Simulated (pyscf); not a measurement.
# Four-centre exchange: F–C(F)(O–SiH₃)–O–SiH₃ + hydrogen fluoride (HF) → F–SiH₃ + HO–C(F)(F)–O–SiH₃

Gas phase, singlet surface, charge 0. Bonds broken: Si1–O2, F14–H15. Bonds formed: Si1–F14, O2–H15. PySCF, gas phase, ωB97X-D3(BJ)/def2-SVP geometries.

Transition state (Å):

```xyz
15

Si     0.2091    -1.5753    -0.5557
O     -1.0947    -0.2518    -1.2151
C     -1.4189     0.8040    -0.4120
F     -1.8048     1.8429    -1.1888
F     -2.4759     0.4714     0.3434
O     -0.3653     1.1564     0.3551
Si    -0.2194     2.6013     1.2575
H     -0.0817    -2.7779    -1.3678
H      1.5930    -1.4622    -0.0220
H     -0.6079    -1.6880     0.6931
H     -1.5342     2.9141     1.8711
H      0.8106     2.2953     2.2759
H      0.2211     3.6959     0.3574
F      0.8658    -0.5929    -2.0852
H     -0.2018    -0.0995    -1.9385
```

One imaginary mode, 712i cm⁻¹; descent along it reached the two sides named, in the forms told below.

```tsv
bond	change	reactant side (Å)	saddle	product side
Si1–O2	breaks	1.724	1.971	3.6
F14–H15	breaks	0.932	1.185	1.782
Si1–F14	forms	3.0	1.933	1.653
O2–H15	forms	1.863	1.159	0.973
```

Electronic energies relative to the separated reactants (eV):

```csv
level,barrier,reaction energy,reverse barrier
ωB97X-D3(BJ)/def2-TZVP,0.95,-0.46,1.40
PBE/def2-TZVP,0.74,-0.55,1.29
r²SCAN/def2-TZVP,0.80,-0.53,1.33
B3LYP-D3(BJ)/def2-TZVP,0.93,-0.49,1.42
PBE0-D3(BJ)/def2-TZVP,0.86,-0.48,1.34
M06-2X/def2-TZVP,0.95,-0.47,1.42
ωB97M-D3(BJ)/def2-TZVP,0.91,-0.50,1.41
HF/def2-TZVP,1.68,-0.61,2.29
```

With ωB97M-D3(BJ)/def2-TZVP energies and thermal terms (ideal gas, 1 atm, RRHO with modes under 100 cm⁻¹ raised to 100, one conformer, R ln 2 for chiral ones without a mode under 150 cm⁻¹), in eV:

| T (K) | ΔH‡ | ΔG‡ | ΔH | ΔG |
|---|---|---|---|---|
| 298 | 0.88 | 1.34 | -0.47 | -0.52 |
| 600 | 0.86 | 1.82 | -0.51 | -0.56 |
| 900 | 0.86 | 2.30 | -0.53 | -0.59 |
| 1200 | 0.88 | 2.77 | -0.55 | -0.60 |

On the reactant side the descent ends in a complex, 0.23 eV under the separated species and 1.17 eV under the saddle at ωB97X-D3(BJ)/def2-TZVP. On the product side the descent ends in a complex (not fully relaxed), 0.21 eV under the separated species and 1.61 eV under the saddle at ωB97X-D3(BJ)/def2-TZVP. F–C(F)(O–SiH₃)–O–SiH₃ lies 1.53 eV over its isomer F–CH(F)–O–SiH₂–O–SiH₃ (electronic energy, ωB97M-D3(BJ)). This is the saddle that the search found; another between the same sides may lie lower.
